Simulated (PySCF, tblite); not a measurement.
Isomers of C4H6NO (doublet state), one GFN2-xTB conformer each. Single-point energies are computed at B3LYP/pcH-1 (PySCF, gas phase, no added dispersion term), electronic only. GFN2-xTB treats the open shell by occupation alone, and not every SCF solution was tested for stability.

Question: Rank them by B3LYP/pcH-1 energy, lowest first (kJ/mol).
A. `C1(NCC[CH]1)=O` [radical]
B. `[O:1]=[C:2]1[CH2:3][CH2:4][CH2:5][N:6]1` (doublet state) with O1–C2–C3–C4 161°, C2–C3–C4–C5 28°, C3–C4–C5–N6 -27°, C4–C5–N6–C2 16°
C. `O=C1CC[CH]N1` [radical]
D. `[CH]1CC(=O)NC1` [radical]
E. `[O:1]=[CH:2][NH:3][C:4]1[CH2:5][CH2:6]1` (doublet state) with O1–C2–N3–C4 -6°, C2–N3–C4–C5 44°

Answer: C (0.0), A (10.1), D (22.5), B (117.2), E (148.0).

As drawn, the highest has a three-membered ring, which the lowest lacks. Neighbours under 21 kJ/mol apart (O=C1CC[CH]N1 and O=C1[CH]CCN1; O=C1[CH]CCN1 and O=C1C[CH]CN1) can change places with a better method, another conformer or zero-point energy. GFN2-xTB itself gives, in the same order: 0.0, 18.3, 42.8, 40.9, 169.6. Both levels put the same isomer lowest; measured from each level's own lowest isomer, the values differ by up to 76.3 kJ/mol (O=C1CCC[N]1: 40.9 against 117.2).

Question: What happens when harmonic zero-point energies from GFN2-xTB frequencies are added?

Answer: 
```
      SMILES  ZPE (kJ/mol)  electronic (kJ/mol)  with ZPE (kJ/mol)
O=C1CC[CH]N1         245.8                  0.0                0.0
O=C1[CH]CCN1         245.2                 10.1                9.5
O=C1C[CH]CN1         241.8                 22.5               18.5
 O=C1CCC[N]1         248.6                117.2              120.1
 O=CN[C]1CC1         242.5                148.0              144.7
```

The zero-point energies span 6.8 kJ/mol. The order is unchanged.

Question: As an exercise, what shares would exp(−E/RT) give at 500 K from these electronic energies alone (no entropy, no degeneracies)?

Answer: RT = 4.157 kJ/mol: O=C1CC[CH]N1 91.6 %, O=C1[CH]CCN1 8.0 %, O=C1C[CH]CN1 0.4 %, O=C1CCC[N]1 under 0.1 %, O=CN[C]1CC1 under 0.1 %.

Wall-clock times with 12 atoms in the input: PySCF (5 runs), 27 to 46 s each. They ran on one thread of various Arm Neoverse processors. Each time covers all that its run computed. The hosts were shared, so the times are rough.
